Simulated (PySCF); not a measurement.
Isomers of C4H5NO and their computed core-level spectra.

Level of theory: PySCF 2.14.0, delta-SCF UKS SCAN, pcX-2 on the ionised atom, pcseg-1 elsewhere, spin-free X2C. Geometries: GFN2-xTB; isolated species, one conformer each.

Line lists (1s up to Mg, 2p3/2 beyond; areas count atoms within a level, one atom standing for each set equivalent by bonding):
1. C 1s: 291.64 (area 1), 292.44 (area 1), 292.91 (area 1), 293.87 (area 1) eV; N 1s: 405.30 eV; O 1s: 539.33 eV
2. C 1s: 290.68 (area 1), 291.54 (area 1), 291.56 (area 1), 292.35 (area 1) eV; N 1s: 405.80 eV; O 1s: 540.32 eV
3. C 1s: 291.05 (area 2), 292.55 (area 1), 294.41 (area 1) eV; N 1s: 405.83 eV; O 1s: 538.98 eV

Structures:
A. `C1C(C1)N=C=O`
B. `C[C@@]1(C#N)CO1`
C. `Cc1ccno1`

Problem. Which list belongs to which compound?

Solution. 
- 1 = B: another candidate has the same counts of sites, so positions decide. C 1s: 291.64 methyl carbon, 292.44 nitrile carbon, 292.91 sp3 carbon bound to oxygen, 293.87 sp3 carbon bound to oxygen; N 1s: 405.30 nitrile nitrogen; O 1s: 539.33 epoxide oxygen.
- 2 = C: another candidate has the same counts of sites, so positions decide. C 1s: 290.68 aromatic CH carbon, 291.54 aromatic CH next to a ring nitrogen, 291.56 benzylic-type carbon, 292.35 substituted aromatic carbon; N 1s: 405.80 pyridine-type nitrogen; O 1s: 540.32 ring oxygen.
- 3 = A: no other candidate has these counts of sites. C 1s: 291.05 three-membered-ring carbon (×2), 292.55 sp3 carbon bound to nitrogen, 294.41 isocyanate carbon; N 1s: 405.83 isocyanate nitrogen; O 1s: 538.98 oxygen bonded to C.

Timing: 3 timed runs behind this (inputs of 11 atoms) needed 33 to 40 s of wall time each, on one thread of Intel Xeon Platinum 8375C (where recorded). Some hosts were shared with other jobs, which can slow a run.
